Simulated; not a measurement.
C5H12N, a doped cluster cut from the lattice of diamond (N on a surface site). The state is a doublet with charge 0. Geometry r2SCAN-D4/def2-SVP; atoms count from 1.

```xyz
18

C    -0.7611    0.6947   -0.9737
C     1.3575   -0.6683   -0.2878
C    -1.6745   -0.7246    0.9482
C    -1.4553    0.6461    0.4097
N     1.4416   -0.4738    1.1569
C     0.7641    0.5615   -0.9796
H    -1.0147    1.6532   -1.4613
H    -1.1975   -0.0931   -1.6162
H     2.3385   -0.8999   -0.7597
H     0.7103   -1.5436   -0.4806
H    -0.9890   -1.1510    1.6828
H    -2.4565   -1.3613    0.5200
H    -0.8629    1.2422    1.1249
H    -2.4339    1.1517    0.2994
H     2.1265    0.2554    1.3619
H     1.7925   -1.3196    1.6065
H     1.2144    1.4629   -0.5199
H     1.1001    0.5676   -2.0317
```

**Question.** Estimate the Mulliken populations from the PBE0/def2-TZVP orbitals of the program.

**Answer.** 
```csv
atom,charge (e),spin (α − β)
C1,-0.21,0.04
C2,-0.08,0.00
C3,-0.35,1.09
C4,-0.08,-0.09
N5,-0.55,0.00
C6,-0.22,0.01
H7,0.10,0.01
H8,0.10,0.00
H9,0.10,0.00
H10,0.11,0.00
H11,0.13,-0.05
H12,0.12,-0.05
H13,0.09,0.01
H14,0.11,0.03
H15,0.22,0.00
H16,0.22,0.00
H17,0.09,0.00
H18,0.11,0.00
```
Mulliken values depend strongly on the basis.

**Question.** Where does the spin sit?

**Answer.** Summed by element: C 1.05, N 0.00, H -0.05, of 1 unpaired in all. Largest on single atoms: C3 1.09, C4 -0.09, H12 -0.05.

**Question.** And the Mayer bond orders between heavy atoms (over 0.3)?

**Answer.** C1–C4 0.96 (1.55 Å); C1–C6 1.04 (1.53 Å); C2–N5 1.01 (1.46 Å); C2–C6 0.99 (1.53 Å); C3–C4 1.06 (1.49 Å).
